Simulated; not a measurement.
The input, for the program:

```yaml
crystal:
  periodic: [false, false, false]
  atoms:
    - {symbol: Si, position_ang: [0.000000, 0.000000, 1.169640]}
    - {symbol: B, position_ang: [0.000000, 0.000000, -2.462360]}
    - {symbol: H, position_ang: [0.000000, -1.025810, -3.090149]}
    - {symbol: H, position_ang: [0.000000, 1.025810, -3.090149]}
basis:
  gaussian: {orbitals: 6-31G}
magnetization: {spin_polarized: false, initial_magnetization: 1}
correlation: {method: fic_mrcisd_q, electrons: outside_noble_gas, active_space: {window: {electrons: 3, orbitals: 3}}}
```

```sh
$ dft run in.yaml --threads 1 --pin off --events-out ev --progress --plain --max-ram 4096MiB --backend cpu
```

Log:

```
330 factors; integrals over basis functions are off by at most 2.7e-4 eV
mean field evaluation 1: about -8557.0274 eV, gradient 1.1e1 eV
mean field evaluation 2: about -8557.0535 eV, gradient 1.1e1 eV
mean field evaluation 4: about -8558.2035 eV, gradient 1.7e0 eV
mean field evaluation 8: about -8558.2301 eV, gradient 8.9e-4 eV
mean field evaluation 16: about -8553.3428 eV, gradient 1.2e1 eV
mean field evaluation 32: about -8556.7501 eV, gradient 5.5e-1 eV
mean field evaluation 64: about -8558.2189 eV, gradient 1.7e-1 eV
mean field evaluation 96: about -8557.9358 eV, gradient 3.7e-1 eV
mean field evaluation 128: about -8556.8848 eV, gradient 8.2e-1 eV
mean field evaluation 160: about -8558.2639 eV, gradient 4.1e-2 eV
...
contracted CI cycle   3: correlation -3.09046423 eV, -0.1135724658 hartree, residual 9.85e-1 eV
contracted CI cycle   4: correlation -3.12998554 eV, -0.1150248470 hartree, residual 3.74e-1 eV
contracted CI cycle   5: correlation -3.13487939 eV, -0.1152046926 hartree, residual 1.38e-1 eV
contracted CI cycle   6: correlation -3.13564132 eV, -0.1152326932 hartree, residual 5.34e-2 eV
contracted CI cycle   7: correlation -3.13578318 eV, -0.1152379065 hartree, residual 2.72e-2 eV
contracted CI cycle   8: correlation -3.13581859 eV, -0.1152392078 hartree, residual 1.15e-2 eV
contracted CI cycle   9: correlation -3.13582287 eV, -0.1152393649 hartree, residual 4.53e-3 eV
contracted CI cycle  10: correlation -3.13582341 eV, -0.1152393846 hartree, residual 1.52e-3 eV
contracted CI cycle  11: correlation -3.13582348 eV, -0.1152393875 hartree, residual 5.33e-4 eV
contracted CI cycle  12: correlation -3.13582349 eV, -0.1152393879 hartree, residual 2.11e-4 eV
state -8558.59178990 eV, -314.5224470570 hartree; corrected -8562.41290868 eV, -314.6628705819 hartree
state -8558.59178990 eV, -314.5224470570 hartree; corrected -8562.41290868 eV, -314.6628705819 hartree
the orbitals are reached from a further start. From the first start the search ends at -8560.00317722 eV, -314.5743145842 hartree
WARN: the results are in doubt because another end's mean lies 1.411 eV lower, and its corrected mean 0.194 eV higher
Total energy: -8562.41290868 eV, -314.6628705819 hartree
In doubt: another end's mean lies 1.411 eV lower, and its corrected mean 0.194 eV higher
```

Natural occupations: 1.9603 1.0000 0.0397.

Ran on 1 thread of AMD EPYC 7R13, shared host: 1.9 s wall, 0.19 GiB peak host memory.
